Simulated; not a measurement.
**Rock-salt SrS**

Level of theory: LDA (PAW).

Settings: plane-wave cutoff 520 eV, 10×10×10 k mesh, Fermi–Dirac smearing 0.01 eV, scalar-relativistic PAW data made under PBE.

Cell (relaxed at this level):

SrS is modelled in the cubic space group Fm-3m (No. 225), the rock salt structure, Pearson symbol cF8. Conventional cell: a = b = c = 5.9040 Å, α = β = γ = 90.00°. Sr on 4a is coordinated by 6 S at 2.952 Å (octahedral). S on 4b sees 6 Sr at 2.952 Å (octahedral). (Neighbours: up to the widest gap in distance over summed covalent radii, below 1.35, at either atom; cation-cation and far metal-metal contacts left out.)
(The calculation used a cell of 2 atoms; values per cell refer to that cell.)

```json
{
  "bulk modulus B0": "58.4 GPa",
  "band_gap": "2.14 eV",
  "smallest_direct_gap_on_the_k_points_sampled": "2.61 eV",
  "direct gap at Γ": "3.70 eV",
  "pressure derivative B′ of the bulk modulus": "4.3"
}
```

Spin–orbit coupling is not included.
